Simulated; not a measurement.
System: rock-salt MgSe. Method: PBEsol (plane waves, PAW).

Numerical settings: plane-wave cutoff 520 eV, 10×10×10 k mesh, Fermi–Dirac smearing 0.01 eV, scalar-relativistic PAW data made under PBE.

Cell (relaxed at this level):

```
MgSe
1.0
    0.00000     2.72477     2.72477
    2.72477     0.00000     2.72477
    2.72477     2.72477     0.00000
Mg Se
1 1
Direct
  0.00000   0.00000   0.00000
  0.50000   0.50000   0.50000
```

Problem. What does this level give for the band gap, smallest direct gap on the k points sampled and bulk modulus?

Solution. 
* **band gap**: 1.78 eV (indirect)
* **smallest direct gap on the k points sampled**: 2.50 eV
* **bulk modulus**: 64.7 GPa

Spin–orbit coupling is not included.
